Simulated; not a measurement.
A nudged elastic band was laid between two geometries of BClH2 + FH (6 atoms, charge 0, multiplicity 1).

These are results of an electronic-structure code, RKS BHLYP-D4/def2-SVP, not measurements.

```json
{
 "movable images": "9",
 "climbing image": "yes",
 "spring": "5.0 eV/Å²",
 "optimiser": "quadratic models (default)",
 "start path": "through a guess of the saddle point",
 "force threshold": "0.03 eV/Å",
 "iteration limit": "60",
 "end points": "relaxed"
}
```

Initial state:

```xyz
6
Properties=species:S:1:pos:R:3
B -0.059 -0.278 0.034
H -0.202 -0.959 0.998
Cl 1.599 -0.015 -0.540
H -0.946 0.066 -0.680
F -0.067 1.653 1.221
H 0.795 1.877 0.992
```

Final state:

```xyz
6
Properties=species:S:1:pos:R:3
B 0.061 0.642 -0.602
H 0.323 -0.404 2.234
Cl 1.547 -0.120 -1.102
H -0.984 0.082 -0.720
F 0.109 1.845 -0.103
H 0.064 0.298 2.318
```

(1) Which bonds break or form, and what moves?

(2) Give the energies along the band, and the barrier.

(3) What is the geometry of the highest image?

(4) What are the harmonic wavenumbers there?

Results:

(1) Bonds broken: B1–H2, F5–H6. Bonds formed: B1–F5, H2–H6. BClH2 + FH becomes BClFH + H2.

(2) The run converged. The highest image is number 5 of 0 to 10, 0.87 eV above the first end and 2.16 eV above the last; the last end lies 1.29 eV below the first. A vibrational analysis at the climbing image gives one clearly imaginary mode, 1422i cm⁻¹: a first-order saddle point. The orbitals stay closed-shell, which can raise the energy where a bond breaks towards radicals; this wasn't checked here.

```tsv
image	path coordinate (Å)	energy (eV)	B1–H2 (Å)	F5–H6 (Å)	B1–F5 (Å)
0	0.00	0.00	1.19	0.92	2.27
1	0.50	0.03	1.19	0.92	2.29
2	1.00	0.05	1.19	0.92	2.31
3	1.50	0.08	1.20	0.92	2.25
4	2.00	0.27	1.21	0.93	1.97
5	2.50	0.87	1.32	1.14	1.60
6	2.91	-0.11	1.54	1.56	1.40
7	3.33	-0.90	1.92	1.96	1.32
8	3.74	-1.19	2.30	2.33	1.31
9	4.15	-1.27	2.67	2.64	1.30
10	4.56	-1.29	3.03	2.87	1.30
```

(3) 
```xyz
6
Properties=species:S:1:pos:R:3:forces:R:3
B 0.111 0.232 0.027 0.00 0.00 0.00
H 0.071 -0.274 1.245 0.00 0.00 0.00
Cl 1.650 -0.126 -0.763 0.00 0.00 0.00
H -0.916 0.049 -0.542 0.00 0.00 0.00
F 0.117 1.686 0.688 0.00 0.00 0.00
H 0.088 0.776 1.371 0.00 0.00 0.00
```

(4) 1422i, 299, 680, 772, 814, 1067, 1082, 1233, 1425, 2041, 2304, 2768 cm⁻¹.

Time of the run: 6.3 min on 1 thread of Arm Neoverse V1, on a shared host, peak memory 0.11 GiB.
